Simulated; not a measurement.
in.yaml

```yaml
crystal:
  periodic: [false, false, false]
  atoms:
    - {symbol: As, position_ang: [0.000000, 0.000000, 0.000000]}
    - {symbol: Na, position_ang: [0.000000, 0.000000, 2.167000]}
basis:
  gaussian: {orbitals: cc-pVDZ}
magnetization: {spin_polarized: false, initial_magnetization: 2}
correlation: {method: bccd, electrons: outside_noble_gas}
```

```sh
$ dft run in.yaml --threads 1 --pin off --events-out ev --progress --plain --max-ram 2393MiB
```

Task: Roughly how long does this take on 1 thread of AMD EPYC 7B13, shared host, and how much host memory?

Result: 4.2 s wall and 0.11 GiB.

```
496 factors; integrals over basis functions are off by at most 4.1e-4 eV
mean field evaluation 1: about -65197.6092 eV, gradient 5.7e0 eV
mean field evaluation 2: about -65197.6307 eV, gradient 5.8e0 eV
mean field evaluation 4: about -65197.7710 eV, gradient 4.3e-1 eV
mean field evaluation 8: about -65197.7722 eV, gradient 5.5e-4 eV
mean field evaluation 16: about -65197.4064 eV, gradient 3.4e0 eV
mean field evaluation 32: about -65197.7722 eV, gradient 5.2e-2 eV
mean field evaluation 64: about -65197.5302 eV, gradient 4.7e-1 eV
mean field evaluation 96: about -65197.5346 eV, gradient 1.9e-1 eV
mean field evaluation 128: about -65197.7722 eV, gradient 4.4e-3 eV
mean field evaluation 160: about -65194.1680 eV, gradient 1.1e-2 eV
mean field -65197.77220562 eV, -2395.9739359192 hartree, gradient 5.7e-6 eV, S^2 2.000000; 7 other end points of the search recorded, 0 dependent functions left out
mean field evaluation 192: about -65197.8730 eV, gradient 4.6e-2 eV
mean field evaluation 224: about -65197.5814 eV, gradient 1.2e0 eV
mean field evaluation 256: about -65197.6276 eV, gradient 3.7e-3 eV
determinant -65197.77220562 eV, -2395.9739359192 hartree, with singles and doubles -65200.31628923 eV, -2396.0674292675 hartree
determinant -65197.53557430 eV, -2395.9652398787 hartree, with singles and doubles -65200.02821699 eV, -2396.0568428080 hartree
determinant -65197.77220562 eV, -2395.9739359192 hartree, with singles and doubles -65200.32208230 eV, -2396.0676421590 hartree
determinant -65197.53557430 eV, -2395.9652398787 hartree, with singles and doubles -65200.03170176 eV, -2396.0569708710 hartree
19 core orbitals not correlated: weight in the atoms' cores, before any rotation towards them, 0.999 or more for the frozen orbitals, at most 0.001 for the correlated occupied ones
reference -65197.77220562 eV, -2395.9739359192 hartree; 4, 2 occupied and 22, 24 virtual orbitals, 496 factors
second order -2.04165858 eV of doubles, -0.05965095 eV of singles
cycle   1  -2.55308481 eV  change   -3.2e-3 eV  update   7.2e-3
cycle   2  -2.55212722 eV  change    9.6e-4 eV  update   2.3e-3
cycle   3  -2.55207540 eV  change    5.2e-5 eV  update   1.6e-3
cycle   4  -2.55195466 eV  change    1.2e-4 eV  update   8.7e-4
cycle   5  -2.55204790 eV  change   -9.3e-5 eV  update   5.2e-4
cycle   6  -2.55201750 eV  change    3.0e-5 eV  update   2.4e-4
cycle   7  -2.55199414 eV  change    2.3e-5 eV  update   1.0e-4
cycle   8  -2.55198995 eV  change    4.2e-6 eV  update   4.2e-5
cycle   9  -2.55198101 eV  change    8.9e-6 eV  update   2.2e-5
cycle  10  -2.55197683 eV  change    4.2e-6 eV  update   1.2e-5
cycle  11  -2.55197568 eV  change    1.2e-6 eV  update   5.2e-6
Total energy: -65200.32418129 eV, -2396.0677192955 hartree
```
